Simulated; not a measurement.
Seven cases of atomisation energy of first-row species (electronic energies, kcal/mol); geometries: B3LYP-D3(BJ)/def2-TZVP. The cases were drawn at random from those of this class that have a high level and all functionals, leaving out states under which another spin lies or may lie. Left out are anions, K, Ca, elements past Kr, ionisation of Li, Na and Mg, pi-pi* triplets of linear molecules and other triplets made from a closed-shell parent. Runs that doubt their state, and full CI more than 15 mEh from coupled cluster, are set aside; a case stays where another high level and all functionals remain. AFQMC serves as high level only in triple zeta or larger, with a steady walk, a bar under 0.8 kcal/mol and agreement with other high levels or trials where they ran; where none ran, an unstable determinant or (outside 3d species) a high T1 diagnostic also bars it, so strongly correlated cases are thinned. No case was kept or dropped by the size of a functional's miss. High levels with a bar over 0.5 kcal/mol are left out too, and the seventh case lies inside the range of the six. Affinities count positive where energy is released, gaps as the second state minus the first. PBE0 is by the program in def2-TZVPD. High levels: P = CCSD(T)/CBS(cc-pVQZ,cc-pV5Z) + [CCSDT(Q) - CCSD(T)]/cc-pVDZ + core + X2C; Q = CCSD(T)/CBS(cc-pVQZ,cc-pV5Z) + [CCSDT(Q) - CCSD(T)]/cc-pVTZ + [CCSDTQ - CCSDT(Q)]/cc-pVDZ + core + X2C; R = CCSD(T)/CBS(cc-pVTZ,cc-pVQZ) + [CCSDT(Q) - CCSD(T)]/cc-pVDZ + core + X2C. UHF or UKS for unpaired electrons; spin-orbit terms are left out. CBS(X,Y): correlation extrapolated as X^-3, Hartree-Fock from the larger set (Q,5: extrapolated as (X+1)exp(-9√X)). A bracket is a step between two methods taken in the basis named. The functionals are non-relativistic, so their misses hold any scalar relativity. 'core' is core correlation in cc-pwCVTZ, 'X2C' scalar relativity in cc-pVTZ-DK, both at CCSD(T). For partners of very few electrons the exact lower level stands in for a higher one. The UHF reference of C2H2F (C=[C]F, doublet) is spin-contaminated (<S^2> up to 0.18 over the pure value in the sets run). The UHF reference of C2H ([C]#C, doublet) is spin-contaminated (<S^2> up to 0.36 over the pure value in the sets run).

```tsv
case	PBE0	level	high level
C2H3O2 (SMILES O([C]=O)C, doublet)	683.2	R	681.2
CH3BF2O (difluoro(methoxy)borane, SMILES COB(F)F)	836.1	R	842.4
C3H4 (SMILES C#CC)	707.1	P	705.3
CH3O (SMILES O[CH2], doublet)	409.8	P	410.2
C2H2F (SMILES C=[C]F, doublet)	460.2	P	454.5
C2H (SMILES C#[C], doublet)	266.3	Q	265.7
CH3BF2 (difluoro(methyl)borane, SMILES CB(F)F)	716.2	P	withheld
```

Problem. Fit a straight line from PBE0 to the high level over the first six rows by least squares, predict the seventh, and compare with the calculation.

Solution. Means: PBE0 560.45, high level 559.88. Sxx = 231826, Sxy = 233741, slope 1.0083, intercept -5.22 kcal/mol; residual standard deviation 3.9 kcal/mol. Seventh row: 1.0083·(716.2) -5.22 = 716.9 kcal/mol. The calculation gave 718.5 kcal/mol: the line differs from it by -1.6, PBE0 itself by -2.3.
